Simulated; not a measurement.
The aim was a calculation of C₂H₆S, triplet, at the geometry of the source list (a higher spin typed on purpose: for a closed-shell molecule this is an excited state) with CCSD/STO-3G run with an electronic-structure code.

Here is a job for the program.
Input:
```yaml
crystal:
  periodic: [false, false, false]
  atoms:
    - {symbol: C, position_ang: [-1.50497789, 1.00174382, 0.11036001]}
    - {symbol: C, position_ang: [0.18330343, -1.27953356, -0.28119125]}
    - {symbol: S, position_ang: [3.24484873, -0.92728861, 1.27764383]}
    - {symbol: H, position_ang: [-3.32724079, 0.68105730, -0.78574812]}
    - {symbol: H, position_ang: [-0.65686880, 2.68492288, -0.71242675]}
    - {symbol: H, position_ang: [-1.80393256, 1.33546945, 2.11592634]}
    - {symbol: H, position_ang: [-0.63702668, -2.96573618, 0.56994140]}
    - {symbol: H, position_ang: [0.52893434, -1.63782563, -2.28033251]}
    - {symbol: H, position_ang: [3.97296020, 1.10737951, -0.01398397]}
basis:
  gaussian:
    orbitals: STO-3G
magnetization: {spin_polarized: true, initial_magnetization: 2}
correlation: {method: ccsd}
```

What the program printed (banner, timings and long lists left out):

```
Functional definition: HF
288 factors; integrals over basis functions are off by at most 4.7e-5 eV
mean field evaluation 1: about -12761.8779 eV, gradient 3.4e1 eV
mean field evaluation 2: about -12761.9108 eV, gradient 3.4e1 eV
mean field evaluation 4: about -12754.9006 eV, gradient 1.9e1 eV
mean field evaluation 8: about -12794.2215 eV, gradient 1.2e1 eV
mean field evaluation 16: about -12799.2637 eV, gradient 1.3e-1 eV
mean field evaluation 32: about -12780.1576 eV, gradient 1.6e1 eV
mean field evaluation 64: about -12792.4438 eV, gradient 5.9e0 eV
mean field evaluation 96: about -12795.1724 eV, gradient 6.0e-1 eV
mean field evaluation 128: about -12797.4339 eV, gradient 4.1e-2 eV
mean field evaluation 160: about -12799.2639 eV, gradient 7.8e-2 eV
mean field evaluation 192: about -12799.1250 eV, gradient 4.1e-2 eV
mean field evaluation 224: about -12799.2086 eV, gradient 5.2e-2 eV
mean field evaluation 256: about -12799.0130 eV, gradient 9.2e-3 eV
mean field evaluation 288: about -12798.8774 eV, gradient 3.1e-1 eV
mean field evaluation 320: about -12798.8779 eV, gradient 5.0e-2 eV
mean field evaluation 352: about -12798.4129 eV, gradient 1.4e-3 eV
mean field evaluation 384: about -12798.1633 eV, gradient 2.6e-4 eV
mean field evaluation 416: about -12798.2316 eV, gradient 8.5e-1 eV
mean field evaluation 448: about -12798.1746 eV, gradient 1.2e-2 eV
mean field evaluation 480: about -12798.2859 eV, gradient 1.9e-2 eV
mean field evaluation 512: about -12798.0160 eV, gradient 2.1e-4 eV
mean field evaluation 544: about -12796.9327 eV, gradient 1.3e0 eV
mean field evaluation 576: about -12796.9652 eV, gradient 1.7e-4 eV
mean field evaluation 608: about -12796.9774 eV, gradient 1.8e-4 eV
mean field evaluation 640: about -12796.9774 eV, gradient 4.9e-3 eV
mean field evaluation 672: about -12798.0321 eV, gradient 6.6e-2 eV
mean field -12799.26410188 eV, -470.3642800912 hartree, gradient 2.9e-6 eV, S^2 6.365371; 34 other end points of the search recorded, 0 dependent functions left out
determinant -12799.26410188 eV, -470.3642800912 hartree, with singles and doubles -12801.61736133 eV, -470.4507607808 hartree
determinant -12799.20897216 eV, -470.3622541114 hartree, with singles and doubles -12801.67247696 eV, -470.4527862431 hartree
determinant -12799.09118938 eV, -470.3579256742 hartree, with singles and doubles -12801.33770187 eV, -470.4404834853 hartree
[...]
determinant -12797.43462265 eV, -470.2970479696 hartree, with no singles and doubles
determinant -12798.28555548 eV, -470.3283191743 hartree, with no singles and doubles
determinant -12798.17459557 eV, -470.3242414730 hartree, with no singles and doubles
determinant -12798.13529392 eV, -470.3227971638 hartree, with no singles and doubles
determinant -12798.13146440 eV, -470.3226564316 hartree, with no singles and doubles
determinant -12798.09884450 eV, -470.3214576724 hartree, with no singles and doubles
determinant -12798.05830100 eV, -470.3199677261 hartree, with no singles and doubles
determinant -12798.01596484 eV, -470.3184119009 hartree, with no singles and doubles
determinant -12797.35649946 eV, -470.2941769954 hartree, with no singles and doubles
determinant -12797.35383789 eV, -470.2940791845 hartree, with no singles and doubles
determinant -12797.35206508 eV, -470.2940140349 hartree, with no singles and doubles
determinant -12796.97738879 eV, -470.2802449352 hartree, with no singles and doubles
determinant -12796.97325195 eV, -470.2800929092 hartree, with no singles and doubles
determinant -12796.96520496 eV, -470.2797971878 hartree, with no singles and doubles
determinant -12796.90863847 eV, -470.2777184075 hartree, with no singles and doubles
determinant -12795.53153126 eV, -470.2271106509 hartree, with no singles and doubles
7 core orbitals not correlated
reference -12799.26410188 eV, -470.3642800912 hartree; 11, 9 occupied and 7, 9 virtual orbitals, 288 factors
second order -0.69974872 eV of doubles, -0.00000000 eV of singles
cycle   1  -3.28672309 eV  change    6.0e-7 eV  update   9.1e-6
cycle   2  -3.28672274 eV  change    3.6e-7 eV  update   9.0e-6
cycle   3  -3.28672153 eV  change    1.2e-6 eV  update   8.9e-6
cycle   4  -3.28672184 eV  change   -3.0e-7 eV  update   8.4e-6
cycle   5  -3.28672372 eV  change   -1.9e-6 eV  update   8.1e-6
cycle   6  -3.28672560 eV  change   -1.9e-6 eV  update   7.7e-6
cycle   7  -3.28673196 eV  change   -6.4e-6 eV  update   7.6e-6
cycle   8  -3.28674871 eV  change   -1.7e-5 eV  update   7.0e-6
WARN: the results are in doubt because among natural orbitals full CI differs from the method by -0.144 eV
Total energy: -12802.55085059 eV, -470.4850658786 hartree
In doubt: among natural orbitals full CI differs from the method by -0.144 eV
```

Q: Find the mistake and give the fix.

A: Coordinates in bohr were typed under position_ang. The run ends without an error, but with the wrong result: -470.48507 Eh against -471.36425 Eh for the correct input (551.7 kcal/mol). Signs: <S^2> 6.37 in place of 2.02. Mend: convert them to ångström.
Input:
```diff
   atoms:
-    - {symbol: C, position_ang: [-1.50497789, 1.00174382, 0.11036001]}
-    - {symbol: C, position_ang: [0.18330343, -1.27953356, -0.28119125]}
-    - {symbol: S, position_ang: [3.24484873, -0.92728861, 1.27764383]}
-    - {symbol: H, position_ang: [-3.32724079, 0.68105730, -0.78574812]}
-    - {symbol: H, position_ang: [-0.65686880, 2.68492288, -0.71242675]}
-    - {symbol: H, position_ang: [-1.80393256, 1.33546945, 2.11592634]}
-    - {symbol: H, position_ang: [-0.63702668, -2.96573618, 0.56994140]}
-    - {symbol: H, position_ang: [0.52893434, -1.63782563, -2.28033251]}
-    - {symbol: H, position_ang: [3.97296020, 1.10737951, -0.01398397]}
+    - {symbol: C, position_ang: [-0.79640000, 0.53010000, 0.05840000]}
+    - {symbol: C, position_ang: [0.09700000, -0.67710000, -0.14880000]}
+    - {symbol: S, position_ang: [1.71710000, -0.49070000, 0.67610000]}
+    - {symbol: H, position_ang: [-1.76070000, 0.36040000, -0.41580000]}
+    - {symbol: H, position_ang: [-0.34760000, 1.42080000, -0.37700000]}
+    - {symbol: H, position_ang: [-0.95460000, 0.70670000, 1.11970000]}
+    - {symbol: H, position_ang: [-0.33710000, -1.56940000, 0.30160000]}
+    - {symbol: H, position_ang: [0.27990000, -0.86670000, -1.20670000]}
+    - {symbol: H, position_ang: [2.10240000, 0.58600000, -0.00740000]}
 basis:
```
